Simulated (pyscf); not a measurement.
HO–TaH(F)(F)–F + hydrogen fluoride (HF) → HO–Ta(F)(F)(F)–F + hydrogen (H₂) (four-centre exchange; singlet surface; H–Ta, F–H broken, F–Ta, H–H formed). PySCF, gas phase, ωB97X-D3(BJ)/def2-SVP geometries. Energies in kcal/mol from the separated reactants.

| level | barrier | reaction energy |
|---|---|---|
| ωB97X-D3(BJ)/def2-TZVP | ___ | ___ |
| r²SCAN/def2-TZVP | ___ | -39.1 |
| B3LYP-D3(BJ)/def2-TZVP | -2.1 | -36.1 |
| PBE0-D3(BJ)/def2-TZVP | -3.3 | -34.3 |
| M06-2X/def2-TZVP | -1.1 | -34.8 |
| ωB97M-D3(BJ)/def2-TZVP | -1.4 | -35.0 |

Problem. Fill in the missing entries.

Solution. 
- ωB97X-D3(BJ)/def2-TZVP, barrier: -3.1
- ωB97X-D3(BJ)/def2-TZVP, reaction energy: -36.3
- r²SCAN/def2-TZVP, barrier: -7.3

On the reactant side the descent ends in an adduct with a F–Ta contact, 6.1 kcal/mol under the separated species and 3.1 kcal/mol under the saddle at ωB97X-D3(BJ)/def2-TZVP. At ωB97X-D3(BJ)/def2-TZVP, B3LYP-D3(BJ), PBE0-D3(BJ), M06-2X, ωB97M-D3(BJ) the saddle lies under the separated reactants, which points to a path from their complex (located at ωB97X-D3(BJ) alone). At r²SCAN this geometry lies under the separated reactants too. All rows are single points on the ωB97X-D3(BJ)/def2-SVP saddle; no saddle was located at the other levels. What is counted as formed (F–Ta) is already present as a longer contact in the reactant adduct; forming that adduct is a step of its own. At the saddle there is also a short H–Ta contact that neither side keeps. One saddle was located; it need not be the lowest between these sides. Elements past Kr carry the def2 core potentials, without spin-orbit coupling.
